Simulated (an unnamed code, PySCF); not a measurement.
Noncovalent pair: H2O (SMILES O) (first 3 atoms) with CH4O (SMILES CO); geometry from B3LYP-D3(BJ)/def2-TZVP, rigid monomers moved along the line of their centres of mass till H3···O5 is 3.40 Å.
(charge 0, multiplicity 1):
| atom | x (Å) | y (Å) | z (Å) |
|---|---|---|---|
| O | -0.1137 | 0.0485 | -0.3098 |
| H | 0.6602 | -0.1621 | -0.8404 |
| H | 0.0978 | -0.2565 | 0.5888 |
| C | 0.3842 | 0.7927 | 4.5554 |
| O | 0.5171 | -0.4967 | 3.9525 |
| H | -0.6034 | 1.2239 | 4.3722 |
| H | 1.1328 | 1.4312 | 4.0915 |
| H | 0.5720 | 0.7489 | 5.6316 |
| H | -0.1489 | -1.0861 | 4.3212 |

Monomers are frozen at their geometry in the pair; levels with a basis set take the counterpoise correction. Rows marked so take none.

Frozen-core correlation. CBS(a, b) extrapolates the correlation energy as X⁻³ and adds the Hartree–Fock energy of set b. Rows in 3-21G, 6-31G* carry no dispersion term and start afresh at each structure (6-31G* with six Cartesian d functions). MP2/6-31G* freezes PySCF's default core.

The values were computed with the unnamed code; PySCF for 3-21G rows, 6-31G* rows, the dispersion terms. Values without a source in brackets are computed.

```tsv
level	interaction energy (meV)
HF/3-21G (no counterpoise)	-80.6
PBE/def2-TZVPPD	-60.9
B3LYP-D4/def2-TZVPPD	-62.9
PBE0-D4/def2-TZVPPD	-67.1
M06-2X/6-31G* (no counterpoise)	-80.4
MP2/6-31G*	-67.9
MP2/6-31G* (no counterpoise)	?
MP2/aug-cc-pVTZ	-65.8
MP2/CBS(aug-cc-pVDZ, aug-cc-pVTZ) + ΔCCSD(T)/aug-cc-pVDZ	-65.6
```

Problem. What belongs in the gaps?

Solution. 
- MP2/6-31G* (no counterpoise), interaction energy (meV): -83.4
